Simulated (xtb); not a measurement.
xtb input (GFN2-xTB):

```bash
xtb mol.xyz --gfn 2 --sp --chrg 1 --uhf 1
```
mol.xyz:
```
5

C      0.00439699     0.00529408     0.50425813
F     -0.01696785     1.10243765    -0.30214647
F      0.01189880    -1.10854091    -0.27918568
H     -0.90251824    -0.00024261     1.11129806
H      0.92175780     0.02340746     1.09514257
```

End of the output:

```
         :::::::::::::::::::::::::::::::::::::::::::::::::::::
         ::                     SUMMARY                     ::
         :::::::::::::::::::::::::::::::::::::::::::::::::::::
         :: total energy             -11.983253397632 Eh    ::
         :: gradient norm              0.093938583092 Eh/a0 ::
         :: HOMO-LUMO gap             13.594883390305 eV    ::
         ::.................................................::
         :: SCC energy               -12.034131441031 Eh    ::
         :: -> isotropic ES            0.168726040762 Eh    ::
         :: -> anisotropic ES         -0.000211396044 Eh    ::
         :: -> anisotropic XC         -0.005254661406 Eh    ::
         :: -> dispersion             -0.000683366475 Eh    ::
         :: repulsion energy           0.050878043399 Eh    ::
         :: add. restraining           0.000000000000 Eh    ::
         :: total charge               1.000000000000 e     ::
         :::::::::::::::::::::::::::::::::::::::::::::::::::::

           -------------------------------------------------
          |                Property Printout                |
           -------------------------------------------------

    * Orbital Energies and Occupations

         #    Occupation            Energy/Eh            Energy/eV
      -------------------------------------------------------------
         1        2.0000           -1.1759586             -31.9995
         2        2.0000           -1.1657246             -31.7210
         3        2.0000           -0.9746372             -26.5212
         4        2.0000           -0.9230916             -25.1186
         5        2.0000           -0.9149795             -24.8979
         6        2.0000           -0.9131089             -24.8470
         7        2.0000           -0.8450836             -22.9959
         8        2.0000           -0.8371060             -22.7788
         9        2.0000           -0.8291178             -22.5614
        10        1.0000           -0.7883030             -21.4508 (HOMO)
        11                         -0.2887003              -7.8559 (LUMO)
        12                         -0.2722518              -7.4083
        13                         -0.1893271              -5.1519
        14                         -0.1130663              -3.0767
      -------------------------------------------------------------
                  HL-Gap            0.4996028 Eh           13.5949 eV
             Fermi-level           -0.6736060 Eh          -18.3298 eV

     #   Z          covCN         q      C6AA      α(0)
Note: The following floating-point exceptions are signalling: IEEE_DENORMAL
normal termination of xtb
     1   6 C        3.415     0.250    19.375     6.756
     2   9 F        0.784     0.057     8.891     3.522
     3   9 F        0.784     0.057     8.891     3.522
     4   1 H        0.924     0.318     0.658     1.269
     5   1 H        0.924     0.318     0.658     1.269

 Mol. C6AA /au·bohr⁶  :        141.460788
 Mol. C8AA /au·bohr⁸  :       2870.808432
 Mol. α(0) /au        :         16.337707

Wiberg/Mayer (AO) data.
largest (>0.10) Wiberg bond orders for each atom

 ---------------------------------------------------------------------------
     #   Z sym  total        # sym  WBO       # sym  WBO       # sym  WBO
 ---------------------------------------------------------------------------
     1   6 C    3.780 --     2 F    1.121     3 F    1.121     4 H    0.769
                             5 H    0.769
     2   9 F    1.434 --     1 C    1.121     3 F    0.225
     3   9 F    1.434 --     1 C    1.121     2 F    0.225
     4   1 H    0.885 --     1 C    0.769
     5   1 H    0.885 --     1 C    0.769
 ---------------------------------------------------------------------------

Topologies differ in total number of bonds
Writing topology from bond orders to xtbtopo.mol

molecular dipole:
                 x           y           z       tot (Debye)
 q only:        0.013       0.016       1.500
   full:        0.014       0.017       1.610       4.093
molecular quadrupole (traceless):
                xx          xy          yy          xz          yz          zz
 q only:        0.126       0.027      -1.956       0.015       0.040       1.829
  q+dip:        2.027       0.077      -3.874      -0.002       0.059       1.847
   full:        1.790       0.069      -3.499      -0.001       0.054       1.709

           -------------------------------------------------
          | TOTAL ENERGY              -11.983253397632 Eh   |
          | GRADIENT NORM               0.093938583092 Eh/α |
          | HOMO-LUMO GAP              13.594883390305 eV   |
           -------------------------------------------------

------------------------------------------------------------------------
------------------------------------------------------------------------
 total:
 SCF:
```
